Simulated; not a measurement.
`CCCCNC` + H₂O → `CCCCO` + CH₃NH₂  (formal hydrolysis of a C–N bond)

Gas-phase electronic energies from the program, PBE0-D4/def2-TZVP geometries. CCSD(T)/CBS is the MP2 limit (def2-TZVPP, def2-QZVPP) plus CCSD(T) − MP2 in def2-TZVPP, frozen cores. This one scheme is used for every species. DFT in def2-TZVPP. Each species was taken in one conformer, which may not be the lowest.

CCSD(T)/CBS gives +6.7 kcal/mol.

(1) Another level gave +5.6 kcal/mol. Which?
A. B2PLYP/def2-TZVPP
B. MP2/def2-TZVPP
C. HF/def2-TZVPP
D. ωB97M-V/def2-TZVPP

Largest T1 diagnostic among the species: 0.009.

## Answers

(1) D. ωB97M-V 5.6, B2PLYP 4.4, HF/def2-TZVPP 1.7, MP2/def2-TZVPP 7.7 kcal/mol.

In def2-TZVPP, CCSD(T) changes the Hartree–Fock value by +4.6 kcal/mol (the triples alone add +0.5 kcal/mol) and MP2 changes it by +6.0 kcal/mol. The D4 term adds +2.5 kcal/mol with B3LYP and +1.5 kcal/mol with PBE0; it sums over pairs of atoms, weighted by their polarisabilities, and B3LYP, whose exchange is more repulsive, gets the larger term.

B3LYP here is the variant with VWN-RPA as its local correlation; programs differ in this.

CCSD(T)/CBS has its own doubt, a few kJ/mol and more with outer-core shells, so smaller differences from it don't rank the levels.

Wall times of runs on species here (3 to 19 atoms): PBE0-D4/def2-TZVPP single point (4 runs), 0.2 to 3.4 s each on 2 to 4 threads, plus one NVIDIA H100 GPU for one of the runs; PBE0-D4/def2-TZVP vibrational analysis (3 runs), 0.8 s to 3.7 min each on 2 to 4 threads. They ran on AMD EPYC 7R13 or Arm Neoverse V1 (where recorded). Some hosts and some GPUs were shared with other jobs. The program was a development build.
